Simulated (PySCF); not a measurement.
Assignment exercise: C4H8O2

Structure with atom numbers: `[CH3:1][CH2:2][C:3](=[O:4])[O:5][CH3:6]`. Each H is labelled by its parent atom.

Method: coordinates at the PBE0-D3(BJ)/def2-TZVP level, shielding tensors at B97-2/pcSseg-2 (GIAO), in PySCF (one computed conformer, non-relativistic Hamiltonian, isolated molecule, one averaged value for each set of equivalent atoms).

Chemical shifts δ = σref − σ; 13C and 1H vs TMS, all at this level.

Task: Assign these signals to the numbered atoms. 13C{1H} NMR (computed): δ 182.2 (C), 54.5 (CH3), 30.1 (CH2), 10.7 (CH3).

Result: 
| δ (ppm) | atoms | environment | reason |
| --- | --- | --- | --- |
| 182.2 | C3 | ester carbonyl carbon | it is a carbonyl in resonance with an O or N lone pair, the region of acids, esters and amides |
| 54.5 | C6 | methyl carbon bonded to O | the inductive effect lowers its shielding |
| 30.1 | C2 | sp3 CH2 α to a carbonyl | the adjacent C=O deshields it moderately |
| 10.7 | C1 | methyl carbon | a saturated carbon with 1 carbon neighbour and no heteroatom attached |

Task: Assign these signals to the numbered atoms. 1H NMR (300 MHz, computed): δ 3.59 (s, 3H), 2.34 (q, 2H), 1.05 (t, 3H).

Result: 
3.59 → H(C6), hydrogen on a methyl carbon bonded to O: its carbon carries O, hence the downfield position
2.34 → H(C2), hydrogen on an sp3 CH2 α to a carbonyl: α to C=O
1.05 → H(C1), hydrogen on a methyl carbon

Shifts are as computed. Against solution values, carbons near 30 ppm lie about +3 ppm off and those near 130 ppm about +7 ppm. Of 1211 compounds with measured shifts, 218 miss one by over three times the rms of a fit or turn the order of signals round; such compounds aren't used in these exercises. No couplings were computed; multiplicities are counted from neighbouring protons, with m where these are inequivalent, close in shift, in a saturated or five-membered ring or joined by F or P, and br s for small geminal =CH2 splittings.

A run of the B97-2/pcSseg-2 NMR shielding calculation behind this (14 atoms in its input) took 33 s of wall time on 2 threads of AMD EPYC 7R43, with a peak memory of 2.1 GiB. The host was shared with other jobs.
